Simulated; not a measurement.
C3H7O, quartet, at a GFN2-xTB geometry of the parent state (a state made from the parent by changing its charge; the spin is typed, not shown lowest); HF/STO-3G run with an electronic-structure code.

Input for the program:
Input:
```yaml
crystal:
  periodic: [false, false, false]
  atoms:
    - {symbol: O, position_ang: [0.01823501, 1.37628744, -0.15362689]}
    - {symbol: C, position_ang: [-0.09424939, 0.01751935, 0.32858163]}
    - {symbol: H, position_ang: [0.90144779, 1.68636386, 0.08302539]}
    - {symbol: H, position_ang: [0.02709496, 0.11753802, 1.47927146]}
    - {symbol: C, position_ang: [-1.34913492, -0.60397912, -0.20855998]}
    - {symbol: C, position_ang: [1.14128104, -0.77163573, -0.13274807]}
    - {symbol: H, position_ang: [1.12211756, -0.86007510, -1.21725121]}
    - {symbol: H, position_ang: [-2.21575065, -0.09949866, 0.29577540]}
    - {symbol: H, position_ang: [2.07674729, -0.27977663, 0.16927314]}
    - {symbol: H, position_ang: [-1.37045637, -1.65452658, 0.19827109]}
    - {symbol: H, position_ang: [1.12553881, -1.77175148, 0.29700833]}
basis:
  gaussian:
    orbitals: STO-3G
hamiltonian:
  xc: hf
magnetization: {spin_polarized: false, initial_magnetization: 3}
```

It wrote (shortened):

```
Functional definition: HF
382 factors; integrals over basis functions are off by at most 2.9e-5 eV
mean field evaluation 1: about -5156.3101 eV, gradient 1.9e1 eV
mean field evaluation 2: about -5156.6718 eV, gradient 1.9e1 eV
mean field evaluation 4: about -5161.3028 eV, gradient 4.6e0 eV
mean field evaluation 8: about -5161.6770 eV, gradient 2.0e-1 eV
mean field evaluation 16: about -4948.5768 eV, gradient 1.6e2 eV
mean field -5161.67416813 eV, -189.6880269705 hartree, gradient 1.5e-5 eV, S^2 3.750000; 0 other end points of the search recorded, 0 dependent functions left out
reference -5161.67416813 eV, -189.6880269705 hartree; 18, 15 occupied and 9, 12 virtual orbitals, 382 factors
Total energy: -5161.67416813 eV, -189.6880269705 hartree
```
